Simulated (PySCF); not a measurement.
## Simulated absorption spectrum

Compound: C₅H₁₀O.
SMILES: `C=COC(C)C`

Computed with TDDFT CAM-B3LYP/def2-SVPD, vertical, gas phase, core orbitals frozen in the response (PySCF 2.14.0, density-fitted response routines). Geometry: GFN2-xTB, one conformer, isolated molecule. Torsions of this conformer, `[CH2:1]=[CH:2][O:3][CH:4]([CH3:5])[CH3:6]`: C1–C2–O3–C4 0°, C2–O3–C4–C5 -158°.

Broadening: Gaussians 0.3 eV wide at half height, area fixed by f = 4.319×10⁻⁹ ∫ε dν̃. The width is an assumption, not a result. The curve ends short of the highest state used, and states not computed would add to its high-energy end.

| λ (nm) | ε (L mol⁻¹ cm⁻¹) |
| --- | --- |
| 153.3 | 1307 |
| 154.2 | 1949 |
| 155.1 | 2591 |
| 156.0 | 3033 |
| 156.9 | 3127 |
| 157.8 | 2856 |
| 158.7 | 2340 |
| 159.6 | 1771 |
| 160.5 | 1318 |
| 161.4 | 1070 |
| 162.3 | 1023 |
| 163.2 | 1105 |
| 164.1 | 1223 |
| 165.0 | 1307 |
| 165.9 | 1344 |
| 166.8 | 1399 |
| 167.7 | 1600 |
| 168.6 | 2114 |
| 169.5 | 3097 |
| 170.4 | 4634 |
| 171.3 | 6694 |
| 172.2 | 9120 |
| 173.1 | 11657 |
| 173.9 | 13778 |
| 174.8 | 15783 |
| 175.7 | 17211 |
| 176.6 | 17951 |
| 177.5 | 17954 |
| 178.4 | 17220 |
| 179.3 | 15816 |
| 180.2 | 13890 |
| 181.1 | 11666 |
| 182.0 | 9413 |
| 182.9 | 7379 |
| 183.8 | 5743 |
| 184.7 | 4580 |
| 185.6 | 3858 |
| 186.5 | 3472 |
| 187.4 | 3281 |
| 188.3 | 3153 |
| 189.2 | 2991 |
| 190.1 | 2744 |
| 191.0 | 2410 |
| 191.9 | 2014 |
| 192.8 | 1600 |
| 193.7 | 1207 |
| 194.6 | 866 |
| 195.5 | 591 |
| 196.4 | 384 |
| 197.3 | 238 |
| 198.2 | 141 |
| 199.1 | 80 |
| 200.0 | 43 |
| 200.9 | 23 |
| 201.8 | 11 |
| 202.7 | 5 |

Question: Locate the maxima and give the states behind the curve.

Answer: 177 nm (7.00 eV), ε about 18000, made up of S2 (56%) and S3 (44%); 157 nm (7.91 eV), ε about 3100, made up of S5 (100%) (ε in L mol⁻¹ cm⁻¹; maxima over ε = 5, shares over 10%). The states used: S1 6.57 eV (f 0.032); S2 6.93 eV (f 0.134); S3 7.10 eV (f 0.119); S4 7.51 eV (f 0.014); S5 7.91 eV (f 0.035); S6 8.35 eV (f 0.0060); S7 8.57 eV (f 0.011); S8 8.69 eV (f 0.0040).

Question: On this curve, what absorbance would a 10⁻³ mol/L sample give at 193 nm over a 1 cm path?

Answer: 193 nm is 6.424 eV, where ε is about 1500 L mol⁻¹ cm⁻¹, so A = ε c l ≈ 1.5 (Beer–Lambert, with the gas-phase spectrum and the assumed width).

Question: Coming from long wavelengths, where does ε first pass 100 L mol⁻¹ cm⁻¹?

Answer: At about 199 nm (6.24 eV), 0.33 eV below S1.

Question: What would ε be at 7.00 eV, the highest of these maxima, with half the width (0.15 eV)?

Answer: About 18400 L mol⁻¹ cm⁻¹ against 18000, a factor of about 1.0; a lone state at its own centre would give exactly 2.

The TDDFT CAM-B3LYP/def2-SVPD run behind this (16 atoms in its input) took 38 s on one thread (processor not recorded).
